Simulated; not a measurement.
# H3OPS: interaction energy of a dimer with the counterpoise correction

How strongly do two molecules of H3OPS bind, and how much of that is basis error? Wanted for H3OPS: the interaction energy of a dimer with the counterpoise correction. SMILES: OPS.

Computed with the Python package of the program. Level of theory: MP2/def2-SVP.

### 1 Starting point

Bond lengths: O1–P2 1.579 Å, P2–S3 2.084 Å, O1–H4 0.921 Å, P2–H5 1.434 Å, S3–H6 1.379 Å. Angles: O1–P2–S3 93.7°, O1–P2–H5 98.3°, S3–P2–H5 98.9°, P2–O1–H4 110.0°, P2–S3–H6 97.1°.

The script holds or builds the structure itself.

### 2 The script

The input, dimer_h3ops.py:

```python
# -*- coding: utf-8 -*-
"""Interaction energy of two H3OPS molecules, with the counterpoise correction."""

from dataclasses import dataclass

import dft as az


@dataclass(frozen=True)
class Options:
    basis_set: str = "def2-SVP"
    level: str = "mp2"


opts = Options()

FIRST = [
    ("O", (-1.407, 0.3541, -0.5169)),
    ("P", (-0.049, 0.8527, 0.1156)),
    ("S", (0.5777, -1.0691, 0.6226)),
    ("H", (-1.6892, -0.4135, -0.0932)),
    ("H", (0.6968, 1.0151, -1.0988)),
    ("H", (1.8707, -0.7392, 0.9707)),
]
SECOND = [
    ("O", (-1.8291, -5.0098, -0.0431)),
    ("P", (-2.0625, -3.5698, -0.647)),
    ("S", (-0.3085, -3.6088, -1.7717)),
    ("H", (-0.9266, -5.1808, 0.0249)),
    ("H", (-2.9939, -3.9268, -1.6777)),
    ("H", (-0.5591, -2.4748, -2.5155)),
]

def energy(atoms, ghosts=()):
    molecule = az.Crystal.molecule()
    for symbol, xyz in atoms:
        molecule = molecule.atom(symbol, xyz)
    calc = (
        molecule.calculation()
        .basis(gaussian=opts.basis_set)
        .correlation(opts.level)
        .scf(lower_state_search="light")
    )
    deck = calc.input()
    if ghosts:
        deck = deck.set(az.key.basis.gaussian.ghost_atoms, [{"symbol": s, "position_ang": list(xyz)} for s, xyz in ghosts])
    return az.Session.from_dict(deck).plan().execute().report["free_energy_ev"]


def main():
    # monomers in their own basis and in the basis of the dimer
    both = energy(FIRST + SECOND)
    alone = energy(FIRST) + energy(SECOND)
    ghosted = energy(FIRST, SECOND) + energy(SECOND, FIRST)
    print(f"dimer {both:.6f} eV")
    print(f"interaction, uncorrected   {23.060548 * (both - alone):8.3f} kcal/mol")
    print(f"interaction, counterpoise  {23.060548 * (both - ghosted):8.3f} kcal/mol")
    print(f"basis-set superposition    {23.060548 * (alone - ghosted):8.3f} kcal/mol")


if __name__ == "__main__":
    main()
```

### 3 The calls as engine input

The engine receives this input (first run):

```yaml
crystal:
  periodic: [false, false, false]
  atoms:
    - { symbol: O, position_ang: [-1.407, 0.3541, -0.5169] }
    - { symbol: P, position_ang: [-0.049, 0.8527, 0.1156] }
    - { symbol: S, position_ang: [0.5777, -1.0691, 0.6226] }
    - { symbol: H, position_ang: [-1.6892, -0.4135, -0.0932] }
    - { symbol: H, position_ang: [0.6968, 1.0151, -1.0988] }
    - { symbol: H, position_ang: [1.8707, -0.7392, 0.9707] }
    - { symbol: O, position_ang: [-1.8291, -5.0098, -0.0431] }
    - { symbol: P, position_ang: [-2.0625, -3.5698, -0.647] }
    - { symbol: S, position_ang: [-0.3085, -3.6088, -1.7717] }
    - { symbol: H, position_ang: [-0.9266, -5.1808, 0.0249] }
    - { symbol: H, position_ang: [-2.9939, -3.9268, -1.6777] }
    - { symbol: H, position_ang: [-0.5591, -2.4748, -2.5155] }
basis:
  gaussian:
    orbitals: def2-SVP
correlation:
  method: mp2
scf:
  lower_state_search: light
```

### 4 Running it

Run with:

```console
$ python dimer_h3ops.py
```

**Question.** How large is the interaction at this pose, and how much of it is basis-set superposition?

**Answer**, as computed:

| quantity | value |
| --- | --- |
| interaction energy, uncorrected | -2.239 kcal/mol |
| interaction energy, counterpoise | 0.304 kcal/mol |
| runs compared | 5 |

The counterpoise correction turns the binding into repulsion: what looked like attraction was the basis set's error. Uncorrected it is -2.239 kcal/mol, with the counterpoise correction 0.304 kcal/mol; the difference, 2.54 kcal/mol, is the superposition error. The sign changes with the correction, so this basis doesn't settle it. These settings explore the input space; basis and method may be short of convergence. The dimer is a generated trial pose of unrelaxed monomers, not a minimum, so the figure is no binding energy, and the basis set is small.

Timing: 6 timed runs behind this (inputs of 6 to 12 atoms) took 0.49 to 8.1 s of wall time each (median 1.7 s), on one thread of Intel Xeon Platinum 8375C (Ice Lake). The machines were shared, and the program was a development build.
